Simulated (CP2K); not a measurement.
**UB3LYP/DZVP-MOLOPT-PBE0-GTH (core potential, admm exchange PBEX, admm type ADMMQ, ngrids 4) run of AlH2SO (SMILES [OH][Al][SH])**

Aim: the energy change on altering one bond length of AlH2SO at UB3LYP/DZVP-MOLOPT-PBE0-GTH (core potential, admm exchange PBEX, admm type ADMMQ, ngrids 4), from 2 runs. 

The results are computed with CP2K 2026.2.

1 further run of the same task is left out (it didn't finish).

## 1. Starting point

AlH2SO has 5 atoms, charge 0, and is taken as a doublet. SMILES: `[OH][Al][SH]`. Geometry: a GFN2-xTB relaxation, a rough one for these elements and not checked as a minimum. This is one conformer, not always the lowest.

Bond lengths: O1–Al2 1.645 Å, Al2–S3 2.260 Å, O1–H4 0.950 Å, S3–H5 1.328 Å. Angles: O1–Al2–S3 124.4°, Al2–O1–H4 179.1°, Al2–S3–H5 90.2°.

## 2. The charge distribution at UB3LYP/DZVP-MOLOPT-PBE0-GTH (core potential, admm exchange PBEX, admm type ADMMQ, ngrids 4)

Contents of run.inp:

```
&GLOBAL
   PROJECT_NAME run
   RUN_TYPE ENERGY_FORCE
   PRINT_LEVEL MEDIUM
&END GLOBAL
&FORCE_EVAL
   METHOD Quickstep
   &DFT
      BASIS_SET_FILE_NAME BASIS_MOLOPT_UZH
      BASIS_SET_FILE_NAME BASIS_ADMM
      POTENTIAL_FILE_NAME POTENTIAL_UZH
      CHARGE 0
      MULTIPLICITY 2
      UNRESTRICTED_KOHN_SHAM T
      &QS
         METHOD GAPW
         EPS_DEFAULT 1.0E-10
      &END QS
      &MGRID
         CUTOFF 280
         REL_CUTOFF 60
         NGRIDS 4
      &END MGRID
      &POISSON
         PERIODIC NONE
         POISSON_SOLVER MULTIPOLE
      &END POISSON
      &SCF
         SCF_GUESS ATOMIC
         EPS_SCF 1.0E-07
         MAX_SCF 150
         ADDED_MOS 5
         &DIAGONALIZATION
            ALGORITHM STANDARD
         &END DIAGONALIZATION
         &MIXING
            METHOD DIRECT_P_MIXING
            ALPHA 0.4
         &END MIXING
      &END SCF
      # exchange and correlation
      &XC
         &XC_FUNCTIONAL
            &HYB_GGA_XC_B3LYP
            &END HYB_GGA_XC_B3LYP
         &END XC_FUNCTIONAL
         # exact exchange
         &HF
            FRACTION 0.2
            &SCREENING
               EPS_SCHWARZ 1.0E-09
               SCREEN_ON_INITIAL_P F
            &END SCREENING
            &INTERACTION_POTENTIAL
               POTENTIAL_TYPE COULOMB
            &END INTERACTION_POTENTIAL
            &MEMORY
               MAX_MEMORY 1050
            &END MEMORY
         &END HF
      &END XC
      &AUXILIARY_DENSITY_MATRIX_METHOD
         ADMM_TYPE ADMMQ
         EXCH_CORRECTION_FUNC PBEX
      &END AUXILIARY_DENSITY_MATRIX_METHOD
      &PRINT
         &MOMENTS
            PERIODIC F
            REFERENCE COM
            MAX_MOMENT 2
         &END MOMENTS
         &MO ON
            ENERGIES T
            OCCUPATION_NUMBERS T
            NDIGITS 6
            &EACH
               QS_SCF 0
            &END EACH
            ADD_LAST NUMERIC
         &END MO
         &LOWDIN ON
         &END LOWDIN
         &HIRSHFELD OFF
         &END HIRSHFELD
         &EEQ_CHARGES ON
         &END EEQ_CHARGES
      &END PRINT
   &END DFT
   # atoms, cell and kinds
   &SUBSYS
      &CELL
         ABC [angstrom] 10.9 9.6 7.4
         PERIODIC NONE
      &END CELL
      &COORD
         O      4.423885     3.561275     3.696220
         Al     6.055695     3.512825     3.494330
         S      7.417365     5.308915     3.661350
         H      3.482635     3.575875     3.820380
         H      6.369785     6.087175     3.905670
      &END COORD
      &KIND O
         BASIS_SET ORB DZVP-MOLOPT-PBE0-GTH-q6
         BASIS_SET AUX_FIT cpFIT3
         POTENTIAL GTH-PBE0-q6
      &END KIND
      &KIND Al
         BASIS_SET ORB DZVP-MOLOPT-PBE0-GTH-q3
         BASIS_SET AUX_FIT cpFIT3
         POTENTIAL GTH-PBE0-q3
      &END KIND
      &KIND S
         BASIS_SET ORB DZVP-MOLOPT-PBE0-GTH-q6
         BASIS_SET AUX_FIT cpFIT3
         POTENTIAL GTH-PBE0-q6
      &END KIND
      &KIND H
         BASIS_SET ORB DZVP-MOLOPT-PBE0-GTH-q1
         BASIS_SET AUX_FIT cpFIT3
         POTENTIAL GTH-PBE0-q1
      &END KIND
   &END SUBSYS
   # extra output
   &PRINT
      &FORCES ON
      &END FORCES
   &END PRINT
&END FORCE_EVAL
```

Launch:

```bash
$ OMP_NUM_THREADS=1 cp2k.psmp run.inp > run.out
```

The program printed:

```text
CP2K| version string:                                       CP2K version 2026.2
[...]
 GLOBAL| Method name                                                        CP2K
[...]
 GLOBAL| Run type                                                   ENERGY_FORCE
[...]
 DFT| Spin unrestricted (spin-polarized) Kohn-Sham calculation               UKS
 DFT| Multiplicity                                                             2
[...]
 DFT| Charge                                                                   0
[...]
 FUNCTIONAL| HYB_GGA_XC_B3LYP:
[...]
 QS| Method:                                                                GAPW
[...]
 QS| Density cutoff [a.u.]:                                                140.0
[...]
 QS| Relative density cutoff [a.u.]:                                        30.0
[...]
                             - Atoms:                                          5
[...]
                             - Spherical basis functions:                     49
[...]
 Number of electrons:                                                          9
[...]
     1 P_Mix/Diag. 0.40E+00    2.9     0.73164630       -28.2914373185 -2.83E+01
[...]
    21 DIIS/Diag.  0.78E-07    2.3     0.00000006       -29.5363882285  3.91E-14
  *** SCF run converged in    21 steps ***
[...]
  Overlap energy of the core charge distribution:               0.00000028554758
  Self energy of the core charge distribution:                -73.41775773229848
  Core Hamiltonian energy:                                     19.52141079220346
  Hartree energy:                                              34.85443402137552
  Exchange-correlation energy:                                 -5.91177271430208
  Hartree-Fock Exchange energy:                                -1.33686182760636
[...]
  Ideal and single determinant S**2 :                    0.750000       0.752854
[...]
                     Mulliken Population Analysis
 #  Atom  Element  Kind  Atomic population (alpha,beta) Net charge  Spin moment
       1     O        1         3.273983     3.285382    -0.559365    -0.011399
       2     Al       2         1.601103     0.733045     0.665852     0.868058
       3     S        3         3.233314     3.098005    -0.331319     0.135309
       4     H        4         0.415718     0.408406     0.175876     0.007312
       5     H        4         0.475882     0.475162     0.048955     0.000720
 # Total charge and spin        9.000000     8.000000     0.000000     1.000000
[...]
  Dipole moment [Debye]
    X= -0.2014444E+01 Y= -0.6143423E+00 Z=  0.1253412E+00  Total=      2.1097659
  Quadrupole moment [Debye*Angstrom]
[...]
 ENERGY| Total FORCE_EVAL ( QS ) energy [hartree]            -29.536388228515687
 FORCES| Atomic forces [hartree/bohr]
 FORCES|   Atom     x               y               z               |f|
 FORCES|      1  6.71757556E-02 -4.87979108E-03 -9.19433659E-03   6.79774251E-02
 FORCES|      2  3.02670878E-02  9.43191060E-02  1.39831800E-02   1.00038591E-01
 FORCES|      3 -1.44773751E-01 -6.24280002E-02  4.29100819E-03   1.57718442E-01
 FORCES|      4 -1.45628011E-02  8.96385872E-04  2.10719614E-03   1.47417421E-02
 FORCES|      5  6.18353972E-02 -2.76773264E-02 -1.11306303E-02   6.86552378E-02
 FORCES| Sum    -5.83117995E-05  2.30374272E-04  5.64174364E-05
 FORCES| Total atomic force                                       2.44244751E-04
[...]
```

It took 54 s on 1 thread of Arm Neoverse V2, shared host; peak memory 0.7 GiB.

Atomic charges (e):

```
atom  Mulliken  Löwdin
  O1    -0.559  +0.074
 Al2    +0.666  +0.154
  S3    -0.331  -0.068
  H4    +0.176  -0.121
  H5    +0.049  -0.040
```

## 3. The distorted shape

Contents of mol.inp:

```
&GLOBAL
    PROJECT mol
    RUN_TYPE ENERGY_FORCE
    PRINT_LEVEL MEDIUM
&END GLOBAL
&FORCE_EVAL
    METHOD QS
    &DFT
        BASIS_SET_FILE_NAME BASIS_MOLOPT_UZH
        BASIS_SET_FILE_NAME BASIS_ADMM
        POTENTIAL_FILE_NAME POTENTIAL_UZH
        MULTIPLICITY 2
        UKS T
        &QS
            METHOD GAPW
            EPS_DEFAULT 1.0E-10
        &END QS
        &MGRID
            CUTOFF 280
            REL_CUTOFF 60
            NGRIDS 4
        &END MGRID
        &POISSON
            PERIODIC NONE
            POISSON_SOLVER MULTIPOLE
        &END POISSON
        &SCF
            SCF_GUESS ATOMIC
            EPS_SCF 1.0E-07
            MAX_SCF 150
            ADDED_MOS 5
            &DIAGONALIZATION
                ALGORITHM STANDARD
            &END DIAGONALIZATION
            &MIXING
                METHOD DIRECT_P_MIXING
                ALPHA 0.4
            &END MIXING
        &END SCF
        &XC
            &XC_FUNCTIONAL
                &HYB_GGA_XC_B3LYP
                &END HYB_GGA_XC_B3LYP
            &END XC_FUNCTIONAL
            &HF
                FRACTION 0.2
                &SCREENING
                    EPS_SCHWARZ 1.0E-09
                &END SCREENING
                &MEMORY
                    MAX_MEMORY 1050
                &END MEMORY
            &END HF
        &END XC
        &AUXILIARY_DENSITY_MATRIX_METHOD
            ADMM_TYPE ADMMQ
            EXCH_CORRECTION_FUNC PBEX
        &END AUXILIARY_DENSITY_MATRIX_METHOD
        &PRINT
            &MOMENTS
                PERIODIC F
                REFERENCE COM
                MAX_MOMENT 2
            &END MOMENTS
            &MO ON
                ENERGIES T
                OCCUPATION_NUMBERS T
                NDIGITS 6
                &EACH
                    QS_SCF 0
                &END EACH
                ADD_LAST NUMERIC
            &END MO
            &LOWDIN ON
            &END LOWDIN
            &HIRSHFELD OFF
            &END HIRSHFELD
            &EEQ_CHARGES ON
            &END EEQ_CHARGES
        &END PRINT
    &END DFT
    &SUBSYS
        &CELL
            ABC 11.1 9.6 7.4
            PERIODIC NONE
        &END CELL
        &COORD
            O      4.442276     3.566121     3.716414
            Al     6.237304     3.512825     3.494330
            S      7.598974     5.308915     3.661350
            H      3.501026     3.580721     3.840574
            H      6.551394     6.087175     3.905670
        &END COORD
        &KIND O
            BASIS_SET ORB DZVP-MOLOPT-PBE0-GTH-q6
            BASIS_SET AUX_FIT cpFIT3
            POTENTIAL GTH-PBE0-q6
        &END KIND
        &KIND Al
            BASIS_SET ORB DZVP-MOLOPT-PBE0-GTH-q3
            BASIS_SET AUX_FIT cpFIT3
            POTENTIAL GTH-PBE0-q3
        &END KIND
        &KIND S
            BASIS_SET ORB DZVP-MOLOPT-PBE0-GTH-q6
            BASIS_SET AUX_FIT cpFIT3
            POTENTIAL GTH-PBE0-q6
        &END KIND
        &KIND H
            BASIS_SET ORB DZVP-MOLOPT-PBE0-GTH-q1
            BASIS_SET AUX_FIT cpFIT3
            POTENTIAL GTH-PBE0-q1
        &END KIND
    &END SUBSYS
    &PRINT
        &FORCES ON
        &END FORCES
    &END PRINT
&END FORCE_EVAL
```

Launch:

```bash
$ OMP_NUM_THREADS=1 cp2k.psmp mol.inp > mol.out
```

The program printed:

```text
CP2K| version string:                                       CP2K version 2026.2
[...]
 GLOBAL| Method name                                                        CP2K
[...]
 GLOBAL| Run type                                                   ENERGY_FORCE
[...]
 DFT| Spin unrestricted (spin-polarized) Kohn-Sham calculation               UKS
 DFT| Multiplicity                                                             2
[...]
 DFT| Charge                                                                   0
[...]
 FUNCTIONAL| HYB_GGA_XC_B3LYP:
[...]
 QS| Method:                                                                GAPW
[...]
 QS| Density cutoff [a.u.]:                                                140.0
[...]
 QS| Relative density cutoff [a.u.]:                                        30.0
[...]
                             - Atoms:                                          5
[...]
                             - Spherical basis functions:                     49
[...]
 Number of electrons:                                                          9
[...]
     1 P_Mix/Diag. 0.40E+00    2.9     0.84982436       -28.2446481634 -2.82E+01
[...]
    23 DIIS/Diag.  0.42E-07    2.3     0.00000003       -29.5271229950 -1.42E-13
  *** SCF run converged in    23 steps ***
[...]
  Overlap energy of the core charge distribution:               0.00000026940263
  Self energy of the core charge distribution:                -73.41775773229848
  Core Hamiltonian energy:                                     19.34107544191032
  Hartree energy:                                              35.00642038576974
  Exchange-correlation energy:                                 -5.87713866538144
  Hartree-Fock Exchange energy:                                -1.32743539630532
[...]
  Ideal and single determinant S**2 :                    0.750000       0.753327
[...]
                     Mulliken Population Analysis
 #  Atom  Element  Kind  Atomic population (alpha,beta) Net charge  Spin moment
       1     O        1         3.327701     3.326353    -0.654054     0.001347
       2     Al       2         1.549435     0.709143     0.741422     0.840291
       3     S        3         3.230390     3.081728    -0.312117     0.148662
       4     H        4         0.419123     0.409412     0.171464     0.009711
       5     H        4         0.473352     0.473363     0.053285    -0.000012
 # Total charge and spin        9.000000     8.000000     0.000000     1.000000
[...]
  Dipole moment [Debye]
    X= -0.9996505E+00 Y= -0.4956143E+00 Z=  0.2102809E-01  Total=      1.1159646
  Quadrupole moment [Debye*Angstrom]
[...]
 ENERGY| Total FORCE_EVAL ( QS ) energy [hartree]            -29.527122994989817
 FORCES| Atomic forces [hartree/bohr]
 FORCES|   Atom     x               y               z               |f|
 FORCES|      1  1.38332920E-01 -5.60018359E-03 -1.87807270E-02   1.39714260E-01
 FORCES|      2 -3.98258900E-02  9.48346280E-02  2.24000143E-02   1.05268556E-01
 FORCES|      3 -1.44387060E-01 -6.19174784E-02  4.34373736E-03   1.57163181E-01
 FORCES|      4 -1.61156877E-02  9.93230012E-04  2.41082498E-03   1.63252557E-02
 FORCES|      5  6.19175468E-02 -2.78189827E-02 -1.11779451E-02   6.87940757E-02
 FORCES| Sum    -7.81708329E-05  4.91213356E-04 -8.04095506E-04
 FORCES| Total atomic force                                       9.45500303E-04
[...]
```

It took 59 s on 1 thread of Arm Neoverse V2, shared host; peak memory 0.7 GiB.

Atomic charges (e):

```csv
atom,Mulliken,Löwdin
O1,-0.654,-0.049
Al2,+0.741,+0.283
S3,-0.312,-0.057
H4,+0.171,-0.140
H5,+0.053,-0.037
```

## 4. Summary of results

Level: UB3LYP/DZVP-MOLOPT-PBE0-GTH (core potential, admm exchange PBEX, admm type ADMMQ, ngrids 4).

| quantity | value |
| --- | --- |
| first shape: total energy | -29.53639 Eh |
| first shape: dipole moment | 2.11 D |
| first shape: HOMO energy (highest over α and β) | -5.50 eV |
| first shape: LUMO energy (lowest over α and β) | -2.41 eV |
| first shape: ⟨S²⟩ | 0.753 |
| first shape: largest force on an atom | 8.110 eV/Å |
| distorted shape: total energy | -29.52712 Eh |
| distorted shape: dipole moment | 1.12 D |
| distorted shape: HOMO energy (highest over α and β) | -5.85 eV |
| distorted shape: LUMO energy (lowest over α and β) | -2.79 eV |
| distorted shape: ⟨S²⟩ | 0.753 |
| distorted shape: largest force on an atom | 8.082 eV/Å |
| energy change with the O1–Al2 bond stretched from 1.645 to 1.809 Å | 0.252 eV |

With the O1–Al2 bond stretched from 1.645 to 1.809 Å the energy rises by 0.25 eV (5.8 kcal/mol). The first shape isn't relaxed at this level, so the change isn't measured from a minimum. The largest force (first shape) is 8.11 eV/Å: too large for a shape near rest, so the state or the gradient is in doubt.
